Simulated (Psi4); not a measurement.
# UDSD-PBEP86/def2-TZVP (density fitting for correlation) run of N2H3 (hydrazinyl radical)

What is the energy change on altering one bond length of N2H3 (hydrazinyl radical) at UDSD-PBEP86/def2-TZVP (density fitting for correlation)? 

The calculation is run with Psi4 1.11.

1 further run of the same task is left out (it didn't finish).

### 1 The structure to begin with

The species is N2H3 (5 atoms), meant as a doublet with charge 0. As SMILES, `[NH]N`. The coordinates come from a PBE0-D4/def2-TZVP relaxation. This is one conformer, not always the lowest.

Bond lengths: N1–N2 1.338 Å, N1–H3 1.021 Å, N2–H4 1.008 Å, N2–H5 1.012 Å. Angles: N1–N2–H4 113.9°, N1–N2–H5 120.9°, N2–N1–H3 106.1°, H4–N2–H5 114.6°.

### 2 A single-point energy at UDSD-PBEP86/def2-TZVP (density fitting for correlation)

The input, job.json:

```json
{
 "schema_name": "qcschema_input",
 "schema_version": 1,
 "molecule": {
  "schema_name": "qcschema_molecule",
  "schema_version": 2,
  "symbols": ["N", "N", "H", "H", "H"],
  "geometry": [-0.35451262, -1.54589046, 0.85801125, -0.24313216, 0.44523837, -0.69626959, 1.4358895, -1.79797992, 1.53307811, -1.94821315, 1.11928478, -1.20948141, 1.10994954, 1.77932832, -0.48533836],
  "molecular_charge": 0,
  "molecular_multiplicity": 2,
  "fix_symmetry": "c1"
 },
 "driver": "energy",
 "model": {
  "method": "dsd-pbep86",
  "basis": "def2-TZVP"
 },
 "keywords": {
  "reference": "uks",
  "puream": true,
  "e_convergence": 1e-09,
  "d_convergence": 1e-08,
  "scf_type": "pk",
  "dft_radial_points": 99,
  "dft_spherical_points": 590,
  "num_frozen_docc": 2,
  "maxiter": 100
 }
}
```

On the command line:

```
$ psi4 --qcschema job.json -n 1 --memory 2200MB
```

stdout:

```text
[...]
  Running in c1 symmetry.
[...]
  Nuclear repulsion =   36.727994691660108
[...]
  Multiplicity = 2
[...]
  Nalpha       = 9
  Nbeta        = 8
[...]
    Number of basis functions: 80
[...]
   @UKS iter   1:  -110.78565989868699   -4.92562e-01   5.23960e-03 DIIS/ADIIS
[...]
   @UKS iter  15:  -110.87670168136995   -4.81748e-12   5.26502e-09 DIIS
[...]
   @S^2 Observed:                7.610062401E-01
[...]
    Orbital Energies [Eh]
    ---------------------
    Alpha Occupied:
       1A    -15.165204     2A    -15.144716     3A     -1.204583
       4A     -0.917754     5A     -0.676477     6A     -0.590258
       7A     -0.530387     8A     -0.414151     9A     -0.301703
    Alpha Virtual:
      10A      0.092150    11A      0.130162    12A      0.167444
      13A      0.334315    14A      0.385454    15A      0.414470
      16A      0.460632    17A      0.464220    18A      0.491479
      19A      0.513524    20A      0.534764    21A      0.577905
      22A      0.625944    23A      0.629576    24A      0.696234
      25A      0.977618    26A      1.085328    27A      1.154044
[...]
  @UKS Final Energy:  -110.87670168136995
   => Energetics <=
    Nuclear Repulsion Energy =             36.7279946916601077
    One-Electron Energy =                -222.8789035500425371
    Two-Electron Energy =                  79.5234727741041496
    DFT Exchange-Correlation Energy =      -4.2492655970916724
    Empirical Dispersion Energy =           0.0000000000000000
    VV10 Nonlocal Energy =                  0.0000000000000000
    Total Energy =                       -110.8767016813699513
[...]
 Multipole Moments:
 ------------------------------------------------------------------------------------
     Multipole            Electronic (a.u.)      Nuclear  (a.u.)        Total (a.u.)
 ------------------------------------------------------------------------------------
 L = 1.  Multiply by 2.5417464519 to convert [e a0] to [Debye]
 Dipole X            :         -0.1891133            0.6691287            0.4800153
 Dipole Y            :         -0.3598486            1.2323074            0.8724588
 Dipole Z            :          0.1024468           -0.1810898           -0.0786429
 Magnitude           :                                                    0.9988913
[...]
```

The result, in JSON:

```text
{
 "driver": "energy",
 "model": {
  "method": "dsd-pbep86",
  "basis": "def2-TZVP"
 },
 "success": true,
 "return_result": -111.08275834470962,
 "properties": {
  "calcinfo_nbasis": 80,
  "calcinfo_nmo": 80,
  "calcinfo_nalpha": 9,
  "calcinfo_nbeta": 8,
  "calcinfo_natom": 5,
  "nuclear_repulsion_energy": 36.72799469166011,
  "return_energy": -111.08275834470962,
  "scf_one_electron_energy": -222.87890355004254,
  "scf_two_electron_energy": 79.52347277410415,
  "scf_xc_energy": -4.249265597091672,
  "scf_dipole_moment": [0.48001534048704286, 0.8724588357244223, -0.07864294007774236],
  "scf_total_energy": -110.87670168136995,
  "scf_iterations": 15
 }
}
```

Run time: 30 s. Hardware: 1 thread of Intel Xeon at 2.50GHz (Skylake/Cascade Lake), shared host; peak memory 0.91 GiB.

### 3 The distorted shape

The input, h3n2.dat:

```
memory 2.2 GB

molecule {
  0 2
  N     -0.205284    -1.134179     0.700811
  N     -0.128660     0.235610    -0.368450
  H      0.742156    -1.267579     1.058041
  H     -1.030950     0.592300    -0.640030
  H      0.587360     0.941580    -0.256830
  symmetry c1
}

set {
  reference            uks
  puream               true
  e_convergence        1e-09
  d_convergence        1e-08
  scf_type             pk
  dft_radial_points    99
  dft_spherical_points 590
  num_frozen_docc      2
  maxiter              100
}

E = energy("dsd-pbep86/def2-TZVP")
print_variables()
```

On the command line:

```
$ psi4 h3n2.dat h3n2.out -n 1
```

h3n2.out:

```text
[...]
  Running in c1 symmetry.
[...]
  Nuclear repulsion =   31.325002185582974
[...]
  Multiplicity = 2
[...]
  Nalpha       = 9
  Nbeta        = 8
[...]
    Number of basis functions: 80
[...]
   @UKS iter   1:  -110.73209193031759   -9.98960e-01   4.39031e-03 DIIS/ADIIS
[...]
   @UKS iter  20:  -110.80604349673415   -2.01794e-12   5.78009e-09 DIIS
[...]
   @S^2 Observed:                7.804262425E-01
[...]
    Orbital Energies [Eh]
    ---------------------
    Alpha Occupied:
       1A    -15.214065     2A    -15.149077     3A     -1.084116
       4A     -0.964066     5A     -0.615483     6A     -0.539428
       7A     -0.487141     8A     -0.442242     9A     -0.348908
    Alpha Virtual:
      10A      0.072066    11A      0.100660    12A      0.167296
      13A      0.185564    14A      0.410077    15A      0.418983
      16A      0.423754    17A      0.445063    18A      0.473466
      19A      0.491984    20A      0.544964    21A      0.575351
      22A      0.611827    23A      0.637256    24A      0.647044
      25A      0.996166    26A      1.008852    27A      1.100410
[...]
  @UKS Final Energy:  -110.80604349673415
   => Energetics <=
    Nuclear Repulsion Energy =             31.3250021855829743
    One-Electron Energy =                -212.2124180347867366
    Two-Electron Energy =                  74.2844287061044923
    DFT Exchange-Correlation Energy =      -4.2030563536348797
    Empirical Dispersion Energy =           0.0000000000000000
    VV10 Nonlocal Energy =                  0.0000000000000000
    Total Energy =                       -110.8060434967341479
[...]
 Multipole Moments:
 ------------------------------------------------------------------------------------
     Multipole            Electronic (a.u.)      Nuclear  (a.u.)        Total (a.u.)
 ------------------------------------------------------------------------------------
 L = 1.  Multiply by 2.5417464519 to convert [e a0] to [Debye]
 Dipole X            :         -0.2033239            0.6766118            0.4732878
 Dipole Y            :         -0.8181591            1.3660794            0.5479203
 Dipole Z            :          0.4902593           -0.2855125            0.2047468
 Magnitude           :                                                    0.7524222
[...]
```

Wall time 40 s (1 thread of Intel Xeon at 2.50GHz (Skylake/Cascade Lake), shared host); peak memory 0.9 GiB.

### 4 Results

Level: UDSD-PBEP86/def2-TZVP (density fitting for correlation), 2 core orbitals frozen.

| quantity | value |
| --- | --- |
| first shape: total energy | -111.08276 Eh |
| first shape: HOMO energy (SCF part's orbitals) (highest over α and β) | -8.21 eV |
| first shape: LUMO energy (SCF part's orbitals) (lowest over α and β) | 2.41 eV |
| first shape: ⟨S²⟩ | 0.761 |
| distorted shape: total energy | -111.01544 Eh |
| distorted shape: HOMO energy (SCF part's orbitals) (highest over α and β) | -9.49 eV |
| distorted shape: LUMO energy (SCF part's orbitals) (lowest over α and β) | 1.24 eV |
| distorted shape: ⟨S²⟩ | 0.780 |
| energy change with the N1–N2 bond stretched from 1.338 to 1.739 Å | 1.832 eV |

With the N1–N2 bond stretched from 1.338 to 1.739 Å the energy rises by 1.83 eV (42 kcal/mol). The first shape isn't relaxed at this level, so the change isn't measured from a minimum.
